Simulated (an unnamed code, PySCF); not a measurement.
Gas-phase reaction in SMILES: O=CC=O -> 2 [CH]=O (the C-C bond at the site shown breaks; other sites are not compared here)
Each molecule is optimised on its own at B3LYP-D3(BJ)/def2-TZVP (unnamed code), one conformer each, not searched for the lowest. Unstable Hartree-Fock reference: O=CC=O.
Geometry of the first species:
SMILES: O=CC=O
```xyz
6

C      0.0079     0.7617    -0.0144
C     -0.0079    -0.7617     0.0144
O      1.0376     1.3794    -0.0260
H     -0.9919     1.2360    -0.0234
O     -1.0376    -1.3794     0.0260
H      0.9919    -1.2360     0.0234
```
Charge 0, spin multiplicity 1.

Wanted: bond dissociation energy (enthalpy at 298 K, with B3LYP-D3(BJ) rigid-rotor harmonic-oscillator terms from PySCF), in kcal/mol. Cores are frozen in the correlated levels unless marked. Open shells are spin-unrestricted. Spin-orbit coupling is left out. No relativistic terms. CBS(X,Y): correlation extrapolated as X^-3; Hartree-Fock from the larger set.

From measured enthalpies of formation at 298 K: 70.8 kcal/mol (O=CC=O -50.8, ATcT 1.112; [CH]=O 10.0, G2/97 table). It holds spin-orbit effects, and any other conformers, which the calculations lack, and core correlation, which the frozen-core levels lack. This is an older compilation, not checked against later work.

```
level                                       program  bond dissociation energy (kcal/mol)  error against measurement
-----------------------------------  --------------  -----------------------------------  -------------------------
HF/cc-pVDZ                                  unnamed                                 52.5                      -18.3
HF/cc-pVTZ                                  unnamed                                 51.7                      -19.1
HF/cc-pwCVTZ                                unnamed                                 51.6                      -19.2
HF/aug-cc-pVQZ                              unnamed                                 51.2                      -19.6
PBE/def2-TZVPD                              unnamed                                 67.6                       -3.2
PBE-D4/def2-TZVPD                   unnamed + dftd4                                 68.6                       -2.2
revPBE-D3(BJ)/def2-TZVPD            unnamed + dftd3                                 65.4                       -5.4
r2SCAN-D3(BJ)/def2-TZVPD            unnamed + dftd3                                 66.0                       -4.8
PBE0-D3(BJ)/def2-TZVP               unnamed + dftd3                                 69.8                       -1.0
BHLYP/def2-TZVPD                            unnamed                                 65.8                       -5.0
TPSSh/def2-TZVPD                              PySCF                                 64.1                       -6.7
r2SCAN0/def2-TZVPD                          unnamed                                 66.2                       -4.6
wB97X/def2-TZVPD                            unnamed                                 70.0                       -0.8
B2PLYP-D3(BJ)/def2-TZVPD            unnamed + dftd3                                 66.9                       -3.9
RPA@PBE/cc-pVTZ                             unnamed                                 63.8                       -7.0
MP2/aug-cc-pVDZ                             unnamed                                 69.7                       -1.1
RI-MP2/aug-cc-pVTZ                          unnamed                                 72.2                        1.4
RI-MP2/CBS(aug-cc-pVTZ,aug-cc-pVQZ)         unnamed                                 73.5                        2.7
SCS-MP2/cc-pVDZ                             unnamed                                 68.7                       -2.1
CCSD(T)/cc-pwCVTZ                           unnamed                                 69.3                       -1.5
CCSD(T)/CBS(cc-pVTZ,cc-pVQZ)                unnamed                                 71.2                        0.4
```
